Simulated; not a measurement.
B20 (FeSi-type) RuSi was calculated with LDA (PAW).

Numerical settings: plane-wave cutoff 520 eV, 8×8×8 k mesh, no spin polarisation, scalar-relativistic PAW data made under PBE.

Cell (measured lattice):

```
RuSi
1.0
    4.70590     0.00000     0.00000
    0.00000     4.70590     0.00000
    0.00000     0.00000     4.70590
Si Ru
4 4
Cartesian
  0.76725   1.58570   3.12020
  3.12020   0.76725   1.58570
  3.93865   3.93865   3.93865
  1.58570   3.12020   0.76725
  4.10219   2.95666   1.74924
  1.74924   4.10219   2.95666
  0.60371   0.60371   0.60371
  2.95666   1.74924   4.10219
```

Task: Estimate the Poisson ratio, elastic constant C12, elastic constant C11, Voigt–Reuss–Hill bulk modulus, polycrystal shear modulus (Hill average) and elastic constant C44 that the calculation returns.

Result: 
- Poisson ratio = 0.286
- elastic constant C12 = 162 GPa
- elastic constant C11 = 290 GPa
- Voigt–Reuss–Hill bulk modulus = 205 GPa
- polycrystal shear modulus (Hill average) = 102 GPa
- elastic constant C44 = 141 GPa

Note: the cell isn't this level's own, so it is under some stress, which shifts stiffness and frequencies.

Elastic constants are with the ions relaxed.

The result took about 50 core-minutes (a rough figure).

The program is a first-principles code.
